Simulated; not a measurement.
Total energies of `C=NC=N`.

```xyz
8

C     0.3778   -1.0542   -0.8611
N    -0.3544   -0.5628    0.0456
C    -0.0622    0.7587    0.4297
N    -0.6967    1.3897    1.3151
H     1.1990   -0.4998   -1.3344
H     0.1987   -2.0728   -1.1993
H     0.7729    1.2510   -0.0858
H    -1.4351    0.7902    1.6903
```

Charge 0, multiplicity 1. The geometry is a stationary point of PBE0-D4/def2-TZVP. It is one conformer, not always the lowest. Basis def2-TZVPP.

RPA on PBE orbitals: Hartree–Fock energy of these orbitals -186.95137 Eh, correlation -1.14505 Eh (frozen core).

```csv
functional,energy without D4 (Eh),D4 term (kJ/mol)
LDA (SPW92),-186.53038,–
revPBE,-188.10058,-42.4
```

Q: Give the same for PBE, BLYP, r2SCAN, B97M-V, PBE0, B3LYP, r2SCANh, r2SCAN0, HSE06 (plane-wave form), BHLYP, CAM-B3LYP, LC-ωPBE, ωB97X-V, ωB97M-V, B2PLYP, PBE-QIDH. (Best estimate.)

A: the program gave:
```csv
functional,energy without D4 (Eh),D4 term (kJ/mol)
PBE,-187.92066,-11.4
BLYP,-188.09397,-26.1
r2SCAN,-188.03954,-2.8
B97M-V,-188.13293,–
PBE0,-187.92561,-9.4
B3LYP,-188.15595,-18.2
r2SCANh,-188.02777,-2.9
r2SCAN0,-188.01107,-3.2
HSE06 (plane-wave form),-187.91581,-8.6
BHLYP,-188.03449,-12.2
CAM-B3LYP,-188.05774,-9.3
LC-ωPBE,-188.01587,–
ωB97X-V,-188.08757,–
ωB97M-V,-188.07675,–
B2PLYP,-187.99691,–
PBE-QIDH,-187.89220,–
```

B3LYP takes the VWN-RPA correlation (the form of Gaussian; ORCA's B3LYP/G). HSE06 is the plane-wave form, built on full-range PBE exchange. The double hybrids freeze the cores in their second-order part.

LC-ωPBE has ω = 0.4 bohr⁻¹.

Wall times of runs on this molecule (8 atoms): LC-wPBE/def2-TZVPP single point, 2 s; PBE0-D4/def2-TZVPP single point, 2.5 s; wB97X-V/def2-TZVPP single point, 6 s; wB97M-V/def2-TZVPP single point, 6.5 s; PBE0-D4/def2-TZVP relaxation, 19 s; PBE0-D4/def2-TZVP vibrational analysis, 77 s. They ran on 2 threads (processor not recorded). The program was a development build.
